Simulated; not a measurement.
We consider wurtzite MgTe, described by r²SCAN (PAW).

Numerical settings: plane-wave cutoff 560 eV, 12×12×6 k mesh (along the axes of the cell as run), Fermi–Dirac smearing 0.01 eV, scalar-relativistic PAW data made under PBE.

The cell is scaled about its equilibrium volume (c/a stays at 1.629):

Shape and atoms are relaxed at each volume.

| V (Å³/atom) | P (GPa) | direct gap at Γ (eV) |
|---|---|---|
| 32.469 | 1.64 | 3.364 |
| 33.145 | 0.77 | 3.261 |
| 33.822 | -0.01 | 3.161 |
| 34.498 | -0.72 | 3.065 |
| 35.175 | -1.36 | 2.972 |

A straight line through the gaps at Γ against ln V gives a volume deformation potential dE_g(Γ)/d ln V of -4.9 eV: the gap at Γ widens under compression.

Note: the bulk modulus comes from volumes at which shape and atoms were relaxed.

Spin–orbit coupling is not included; with these elements it can move the gap by several tenths of an eV or more.

The program is a quantum-chemistry and plane-wave code.
